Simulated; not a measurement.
Chalcopyrite AgAlS₂ was calculated with BLYP (plane waves, PAW).

Settings: plane-wave cutoff 520 eV, 8×8×8 k mesh, Fermi–Dirac smearing 0.01 eV, no spin polarisation, scalar-relativistic PAW data made under PBE.

Results at a series of volumes:

| V (Å³/atom) | E − E_lowest (meV/atom) | P (GPa) |
|---|---|---|
| 21.919 | 6.85 | 2.491 |
| 22.376 | 1.66 | 1.178 |
| 22.832 | 0.00 | 0.010 |
| 23.289 | 1.49 | -1.035 |
| 23.746 | 5.79 | -1.963 |

**Question.** Estimate the bulk modulus from the pressures at 22.376 and 23.289 Å³/atom, and compare it with a fit to all energies.

**Answer.** B = −V dP/dV. Between V = 22.376 and 23.289 Å³/atom, dP/dV = (-1.035 − (1.178))/(23.289 − 22.376) = -2.42 GPa per Å³/atom; at the midpoint 22.833 Å³/atom this gives B ≈ 55.3 GPa. The third-order Birch–Murnaghan fit gives V0 = 22.836 Å³/atom, B0 = 55.1 GPa, B′ = 4.8, which lies within 1 % of that estimate.

Shape and atoms are relaxed at each volume.

Note: the volume lies 10 % above that of the published cell; the bulk modulus comes from volumes at which shape and atoms were relaxed.

Static lattice: no zero-point or thermal effects.

The program is a first-principles code.
